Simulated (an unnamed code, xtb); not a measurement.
# Two isomers of CH8Si2

We compare a, `C[SiH2][SiH3]`, a singlet, with b, `[SiH3]C[SiH3]`, a singlet. Both are isolated molecules in the gas phase, relaxed with B3LYP-D3(BJ)/6-311G**.

Runs give these differences E(b) − E(a): GFN2-xTB −0.268 eV; HF/STO-3G +0.187 eV (at GFN2-xTB geometries); r2SCAN-D4/def2-SVP +0.005 eV (at GFN2-xTB geometries).

Problem. Which of the two would you expect CCSD(T)/def2-TZVP electronic energies to favour?

Solution. Too close to call at this level: CCSD(T)/def2-TZVP gives E(b) − E(a) = −0.029 eV.

Level by level:

| level | geometry | E(b) − E(a) (eV) | departure from the last row (eV) | job, with rough time for the two |
| --- | --- | --- | --- | --- |
| GFN2-xTB | GFN2-xTB | −0.268 | −0.238 | optimisation |
| HF/STO-3G | GFN2-xTB | +0.187 | +0.216 | single point, 0.2 s |
| r2SCAN-D4/def2-SVP | GFN2-xTB | +0.005 | +0.035 | single point, 3 s |
| B3LYP-D3(BJ)/6-311G** | B3LYP-D3(BJ)/6-311G** | +0.047 | +0.076 | optimisation, 22 s |
| HF/def2-TZVP | B3LYP-D3(BJ)/6-311G** | −0.084 | −0.054 | part of the CCSD(T) run |
| MP2/def2-TZVP | B3LYP-D3(BJ)/6-311G** | −0.095 | −0.066 | part of the CCSD(T) run |
| CCSD(T)/def2-TZVP | B3LYP-D3(BJ)/6-311G** | −0.029 |  | single point, 31 s |

As drawn, b has 1 C–Si, 1 Si–H in place of 1 Si–Si, 1 C–H.

The largest departure from CCSD(T)/def2-TZVP is that of GFN2-xTB, 0.238 eV.

With harmonic frequencies from B3LYP-D3(BJ)/6-311G** (ideal gas, rigid rotor, one conformer each, 298.15 K, 1 atm): the zero-point term adds −0.040 eV; ΔH is −0.079 and ΔG −0.045 eV.

The correlated steps freeze 11 core orbitals. Codes used: unnamed code, xtb 6.7.1; the last row on 2 threads of Arm Neoverse V1 on a shared host.
